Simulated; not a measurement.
`OC(O)F` → `[CH]F` + `OO` at 298.15 K and 1 bar (formal loss of a carbene).

Computed with an electronic-structure code on PBE0-D4/def2-TZVP structures; ΔE is electronic, products minus reactants. CCSD(T)/CBS adds triple-zeta CCSD(T) − MP2 to the extrapolated MP2 energy (def2 sets, frozen cores). This one scheme is used for every species. Each species was taken in one conformer, which may not be the lowest.

```json
{"species": "`OC(O)F`", "CCSD(T)/CBS energy (Eh)": "-289.99766", "H − E (kJ/mol)": "144.4", "S (J/(mol·K))": "279.7"}
{"species": "`[CH]F`", "CCSD(T)/CBS energy (Eh)": "-138.29972", "H − E (kJ/mol)": "42.7", "S (J/(mol·K))": "223.2"}
{"species": "`OO`", "CCSD(T)/CBS energy (Eh)": "-151.44260", "H − E (kJ/mol)": "81.6", "S (J/(mol·K))": "226.7"}
```

H − E and S are ideal-gas, rigid-rotor, harmonic terms from PBE0-D4/def2-TZVP, for one conformer and one mirror image of each species. 1 Eh = 2625.50 kJ/mol, R = 8.31446 J/(mol·K).

Question: By hand: ΔE, ΔH, ΔS and ΔG.

Answer: ΔE = (-138.29972) + (-151.44260) − (-289.99766) = 0.25534 Eh = 670.4 kJ/mol. Δ(H − E) = 42.7 + 81.6 − 144.4 = -20.1, so ΔH = 650.3 kJ/mol. ΔS = 223.2 + 226.7 − 279.7 = 170.2 J/(mol·K). ΔG = 650.3 − 298.15 × (170.2)/1000 = 599.6 kJ/mol.

Question: By hand: the equilibrium constant, and the temperature at which ΔG would vanish if ΔH and ΔS stayed fixed.

Answer: log₁₀ K = −ΔG/(RT ln 10) = -105.0. ΔG = 0 at ΔH/ΔS = 3821 K, far beyond where these terms or the molecules hold.

The number of gas molecules changes by +1, which sets the sign of ΔS. A doubt of 5 kJ/mol in ΔE shifts log₁₀ K by 0.9 here. Other conformers and mirror images would add mixing entropy, several J/(mol·K) or more a flexible species. These are equilibria of isolated gas molecules and say nothing of rates. Largest T1 diagnostic: 0.018 (customary marks: 0.02 for closed shells, 0.045 for open ones).

Wall-clock times of runs on species here (3 to 7 atoms): PBE0-D4/def2-TZVP vibrational analysis (3 runs), 4 to 60 s each; PBE0-D4/def2-TZVP relaxation (3 runs), 6 to 15 s each. They ran on 2 threads of Arm Neoverse V1 (where recorded). Some hosts were shared, and the program was a development build.
